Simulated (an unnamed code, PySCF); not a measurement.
The pair A = C2H2 (SMILES C#C) (first 4 atoms), B = C2H2 (SMILES C#C); geometry from B3LYP-D3(BJ)/def2-TZVP.
(charge 0, multiplicity 1):
```xyz
8

C      0.7375    -0.1307    -0.6673
C     -0.4347     0.0978    -0.7500
H      1.7786    -0.3337    -0.5954
H     -1.4755     0.3007    -0.8253
C     -0.1094     0.0111     3.0131
C     -0.1944     0.0196     4.2076
H     -0.0340     0.0034     1.9506
H     -0.2697     0.0269     5.2674
```

Cores are frozen in the correlated methods. CBS(a, b) extrapolates the correlation energy as X⁻³ and adds the Hartree–Fock energy of set b. MP2 and its Hartree–Fock in aug-cc-pVTZ are density fitted.

The values were computed with the unnamed code (Gaussian basis) for Hartree–Fock, density functionals and correlated methods; PySCF for the dispersion terms. Values without a source in brackets are computed.

The monomers are drawn apart, rigid, along the line of their centres of mass. Counterpoise-corrected interaction energies (kcal/mol):

```json
[
 {"level": "PBE/def2-TZVPPD", "R = 5.422 Å": "-0.5665", "R = 6.515 Å": "-0.1891"},
 {"level": "PBE-D3(BJ)/def2-TZVPPD", "R = 5.422 Å": "-0.7727", "R = 6.515 Å": "-0.2506"},
 {"level": "wB97M-V/def2-TZVPPD", "R = 5.422 Å": "-0.6674", "R = 6.515 Å": "-0.2432"},
 {"level": "MP2/CBS(aug-cc-pVDZ, aug-cc-pVTZ) + ΔCCSD(T)/aug-cc-pVDZ", "R = 5.422 Å": "-0.6531", "R = 6.515 Å": "-0.2316"}
]
```

**Question.** R is the distance of the centres of mass. Find the local exponent m of E ∝ R⁻ᵐ between the two points.

**Answer.** 
m = ln(E₁/E₂)/ln(R₂/R₁): PBE/def2-TZVPPD 6.0; PBE-D3(BJ)/def2-TZVPPD 6.1; wB97M-V/def2-TZVPPD 5.5; MP2/CBS(aug-cc-pVDZ, aug-cc-pVTZ) + ΔCCSD(T)/aug-cc-pVDZ 5.6. For scale, two fixed dipoles give m = 3, dipole and quadrupole 4, quadrupoles 5, and dispersion or dipole-induced dipole 6 at long range; at these distances several terms mix, and what is left of overlap and damping shifts m, so it need not match one of them.

The unnamed code is a first-principles code.
